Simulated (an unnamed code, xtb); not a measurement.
**C4H7+: 8 structures ranked**

8 gas-phase structures of C4H7+, found in a search over its isomers (lower ones may exist). Each was relaxed with GFN2-xTB:

A. `C[C+]=CC`, a singlet
B. `C=C([CH2+])C`, a singlet
C. a singlet given by its coordinates
D. `[CH2+]/C=C/C`, a singlet
E. `C=[C+]CC`, a singlet
F. `[CH2+]/C=C\C`, a singlet
G. `C[C+]1CC1`, a singlet
H. `[CH+]1CCC1`, a singlet

C (Å):

| atom | x (Å) | y (Å) | z (Å) |
| --- | --- | --- | --- |
| C | -1.1222 | 1.2529 | -0.8883 |
| C | -0.3015 | 0.5603 | -0.0626 |
| C | 0.2549 | -0.8586 | -0.5745 |
| C | -0.7715 | -0.9008 | 0.4150 |
| H | -1.1556 | 2.3352 | -0.8790 |
| H | -1.7805 | 0.7588 | -1.5926 |
| H | 0.3438 | 1.0864 | 0.6298 |
| H | 1.2968 | -0.9688 | -0.3003 |
| H | 0.0279 | -1.0966 | -1.6051 |
| H | -0.5304 | -1.0443 | 1.4609 |
| H | -1.7822 | -1.1714 | 0.1396 |

Close contacts (Å): C1–C2 1.35, C2–C3 1.61, C2–C4 1.61, C3–C4 1.43, C1–H5 1.08, C1–H6 1.08, C2–H7 1.08, C3–H8 1.08, C3–H9 1.08, C4–H10 1.08, C4–H11 1.08.

**Question.** Estimate their order in r2SCAN-D4/def2-SVP//GFN2-xTB energy at these geometries, lowest first.

**Answer.** Calculated order at r2SCAN-D4/def2-SVP//GFN2-xTB: D (0.0), F (3.3), C (11.2), B (13.7), A (18.4), G (22.0), H (23.3), E (24.9) kcal/mol.

Energies above the lowest of each column, in kcal/mol; the last columns are at r2SCAN-D4/def2-SVP geometries and were run for some of them only (a dash: not run or not comparable):

| structure | GFN2-xTB | HF/STO-3G | r2SCAN-D4/def2-SVP//GFN2-xTB | r2SCAN-D4/def2-SVP | CCSD(T)/def2-SVP + ΔMP2/def2-TZVPP |
| --- | --- | --- | --- | --- | --- |
| D | 0.0 | 0.0 | 0.0 | 0.0 | 0.0 |
| F | 2.6 | 3.2 | 3.3 | 2.9 | 2.9 |
| C | 4.9 | 11.4 | 11.2 | 10.9 | 8.2 |
| B | 16.7 | 9.6 | 13.7 | 13.6 | – |
| A | 3.2 | 18.1 | 18.4 | 17.8 | – |
| G | 4.7 | 21.7 | 22.0 | – | – |
| H | 1.4 | 8.2 | 23.3 | – | – |
| E | 9.1 | 26.3 | 24.9 | – | – |

Every level run on D puts it lowest or level with the lowest. Flexible structures stand in one conformer each, not always the lowest. Frequencies (r2SCAN-D4/def2-SVP) were run for C, D, F alone. ΔMP2 is the change of the MP2 energy from the smaller to the larger basis.

Over these structures GFN2-xTB departs from r2SCAN-D4/def2-SVP//GFN2-xTB by 8.3 kcal/mol on average once a common shift is removed. The r2SCAN-D4/def2-SVP//GFN2-xTB energy: about 1.8 s on a shared host (unnamed code, xtb 6.7.1).

Hardware used for the timed runs behind this: one thread of Intel Xeon Platinum 8488C (Sapphire Rapids). The machines were shared with other jobs. The unnamed code was a development build.
